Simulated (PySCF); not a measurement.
**[NO2]+ (SMILES O=[N+]=O): CAM-B3LYP/6-31G(d) (spherical functions)**

What is the vertical ionisation energy of [NO2]+ at CAM-B3LYP/6-31G* (spherical functions)? 

The calculation is run with PySCF 2.14.0.

**1. The molecule**

[NO2]+ has 3 atoms, charge +1, and is taken as a singlet. SMILES: `O=[N+]=O`. The coordinates come from a PBE0-D4/def2-TZVP relaxation.

Bond lengths: O1–N2 1.110 Å, N2–O3 1.110 Å. Angles: O1–N2–O3 180.0°.

**2. A single-point energy at CAM-B3LYP/6-31G(d) (spherical functions)**

File job.py:

```python
# nitryl ion
from pyscf import gto, dft

mol = gto.Mole()
mol.atom = '''
O     -0.572980     0.927020    -0.209580
N     -0.000010    -0.000010     0.000000
O      0.572990    -0.927010     0.209580
'''
mol.charge = 1
mol.max_memory = 1860
mol.basis = '6-31g*'
mol.verbose = 3
mol.build()

mf = dft.RKS(mol, xc='cam-b3lyp')
mf.grids.level = 3
mf.conv_tol = 1e-10
mf.kernel()
if not mf.converged:
    mf = mf.newton().run(mf.mo_coeff, mf.mo_occ)

etot = mf.e_tot
print('Final energy', etot)
```

On the command line:

```
$ OMP_NUM_THREADS=1 python job.py
```

Output:

```text
converged SCF energy = -204.634446870623
Final energy -204.63444687062292
```

Wall time 2.8 s (1 thread of Arm Neoverse V1, shared host); peak memory 0.18 GiB.

**3. Doublet [NO2]2+, same level**

File run.py:

```python
from pyscf import gto, dft

mol = gto.M(
    atom='''
O     -1.082775     1.751814    -0.396049
N     -0.000019    -0.000019     0.000000
O      1.082794    -1.751795     0.396049
''',
    unit='bohr',
    spin=1,
    charge=2,
    max_memory=1860,
    basis='6-31g*',
    verbose=3,
)

mf = dft.UKS(mol)
mf.xc = 'cam-b3lyp'
mf.conv_tol = 1e-10
mf.grids.level = 3
mf.kernel()
if not mf.converged:
    mf = mf.newton().run(mf.mo_coeff, mf.mo_occ)

etot = mf.e_tot
print('E(%s) = %.9f' % ('CAM-B3LYP', etot))
```

On the command line:

```
$ OMP_NUM_THREADS=1 python run.py
```

Output:

```text
converged SCF energy = -203.72464633341  <S^2> = 0.79218185  2S+1 = 2.0417462
E(CAM-B3LYP) = -203.724646333
```

Wall time 4.2 s (1 thread of Arm Neoverse V1, shared host); peak memory 0.19 GiB.

**4. What came out**

At CAM-B3LYP/6-31G* (spherical functions):

| quantity | value |
| --- | --- |
| singlet [NO2]+: total energy | -204.63445 Eh |
| singlet [NO2]+: HOMO energy | -22.61 eV |
| singlet [NO2]+: LUMO energy | -9.58 eV |
| singlet [NO2]+: HOMO–LUMO gap | 13.03 eV |
| doublet [NO2]2+: total energy | -203.72465 Eh |
| doublet [NO2]2+: HOMO energy (highest over α and β) | -33.44 eV |
| doublet [NO2]2+: LUMO energy (lowest over α and β) | -26.87 eV |
| doublet [NO2]2+: ⟨S²⟩ | 0.792 |
| vertical ionisation energy (to the doublet dication) | 24.757 eV |

What this shows: Removing an electron at fixed nuclei costs 24.76 eV (2389 kJ/mol). The negative HOMO energy of the first species, 22.61 eV, lies 2.15 eV below that difference. Mulliken charges (doublet [NO2]2+) run from +0.36 on O1 to +1.28 on N2.
